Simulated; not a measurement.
`CSCCS`. The species carries charge 0 and has multiplicity 1. The structure was optimised at the PBE0-D4/def2-TZVP level. It is one conformer, not always the lowest.

```xyz
13

C    -0.150   -0.078    1.934
S    -1.224   -0.666    0.619
C    -0.029   -0.886   -0.713
C     0.607    0.392   -1.230
S    -0.564    1.548   -1.977
H    -0.767   -0.006    2.831
H     0.262    0.908    1.719
H     0.659   -0.786    2.124
H    -0.587   -1.378   -1.513
H     0.748   -1.577   -0.371
H     1.173    0.892   -0.442
H     1.316    0.144   -2.024
H    -1.443    1.494   -0.958
```

Q: What is the dipole moment at ωB97M-V/def2-TZVPP? (Best estimate.)

A: The calculation gave: 2.37 D, with components (1.78, -0.83, 1.33) D in this frame, pointing from negative to positive charge.

Q: And with PBE, r2SCAN, B3LYP? (Estimate.)

A: the program gave: PBE 2.45 D, r2SCAN 2.54 D, B3LYP 2.42 D.

Q: Give the Mulliken charges with ωB97M-V, PBE, r2SCAN in def2-TZVPP. (Best estimate.)

A: the program gave:
| atom | ωB97M-V | PBE | r2SCAN |
| --- | --- | --- | --- |
| C1 | -0.37 | -0.28 | -0.18 |
| S2 | -0.05 | -0.11 | -0.13 |
| C3 | -0.24 | -0.12 | -0.04 |
| C4 | -0.21 | -0.12 | -0.04 |
| S5 | -0.17 | -0.21 | -0.21 |
| H6 | 0.14 | 0.12 | 0.08 |
| H7 | 0.13 | 0.11 | 0.08 |
| H8 | 0.13 | 0.11 | 0.08 |
| H9 | 0.14 | 0.11 | 0.07 |
| H10 | 0.13 | 0.09 | 0.06 |
| H11 | 0.12 | 0.10 | 0.06 |
| H12 | 0.13 | 0.10 | 0.06 |
| H13 | 0.11 | 0.10 | 0.10 |

B3LYP here is the variant with VWN-RPA as its local correlation; programs differ in this.

Wall-clock times of runs on this molecule (13 atoms): PBE0-D4/def2-TZVPP single point, 1.9 s; B97M-V/def2-TZVPP single point, 4.1 s; wB97M-V/def2-TZVPP single point, 6 s; PBE0-D4/def2-TZVP relaxation, 16 s; PBE0-D4/def2-TZVP vibrational analysis, 1.7 min. They ran on 4 threads of AMD EPYC 9R45. The hosts were shared, so the times are rough. The program was a development build.
